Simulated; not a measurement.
## What each rung costs, and what it gives

The pair of NH3 (SMILES N, atoms 1–4) and C2H4O (SMILES CC=O, atoms 5–11), both closed shells, in one local arrangement (a lower one may exist), relaxed at PBE0-D4/def2-TZVP:

N1  (0.062, -0.135, -1.956)
H2  (-0.723, 0.090, -2.555)
H3  (0.505, 0.741, -1.701)
H4  (0.727, -0.649, -2.520)
C5  (-0.694, -0.085, 1.444)
C6  (0.715, 0.125, 1.000)
O7  (1.230, 1.198, 0.830)
H8  (-1.215, -0.641, 0.659)
H9  (-1.191, 0.866, 1.629)
H10  (-0.708, -0.704, 2.346)
H11  (1.292, -0.807, 0.825)
(Å)

Interaction energies are counterpoise-corrected; the time is that of the whole pair.

Basis: as named in each row; cores frozen in the correlated methods. B3LYP uses VWN-RPA correlation. Extrapolation: Hartree–Fock as exp(−7.88 √X), correlation as X^−2.97.

Times are rough, for one single point on 4 threads of a shared host (Arm Neoverse N1).

The estimate by CCSD(T) at an estimated basis limit (MP2 extrapolated from triple and quadruple zeta, plus CCSD(T) − MP2 in triple zeta) is -3.43 kcal/mol.

| method | basis | time (s) | interaction energy (kcal/mol) | method less estimate |
| --- | --- | --- | --- | --- |
| HF | STO-3G | under 1 | -0.10 | 3.32 |
| PBE-D4 | STO-3G | under 1 | -1.89 | 1.53 |
| SPW92 | def2-SVP | under 1 | -4.83 | -1.40 |
| B3LYP-D4 | 6-31G | under 1 | -4.25 | -0.83 |
| PBE-D4 | def2-SVP | under 1 | -3.50 | -0.07 |
| PBE0-D4 | def2-SVP | 1 | -3.56 | -0.14 |
| PBE-D4 | def2-TZVPPD | 3 | -3.53 | -0.10 |
| revPBE-D4 | def2-TZVPPD | 3 | -3.29 | 0.14 |
| BLYP-D4 | def2-TZVPPD | 3 | -3.25 | 0.18 |
| PBE0-D4 | def2-TZVPPD | 4 | -3.54 | -0.11 |
| HSE06-D4 | def2-TZVPPD | 4 | -3.50 | -0.08 |
| B3LYP-D4 | def2-TZVPPD | 4 | -3.47 | -0.04 |
| wB97M-V | def2-SVP | 4 | -3.37 | 0.06 |
| CCSD(T) | def2-SVP | 4 | -2.07 | 1.36 |
| r2SCAN-D4 | def2-TZVPPD | 6 | -3.60 | -0.17 |
| B2PLYP | def2-TZVPPD | 9 | -2.45 | 0.98 |
| wB97X-V | def2-TZVPPD | 11 | -3.52 | -0.10 |
| wB97M-V | def2-TZVPPD | 12 | -3.54 | -0.12 |
| B97M-V | def2-TZVPPD | 13 | -3.53 | -0.11 |
| MP2 | def2-QZVPPD | 40 | -3.33 | 0.09 |
| CCSD(T) | def2-TZVPPD | 250 | -3.12 | 0.31 |

T1 diagnostic: at most 0.015.
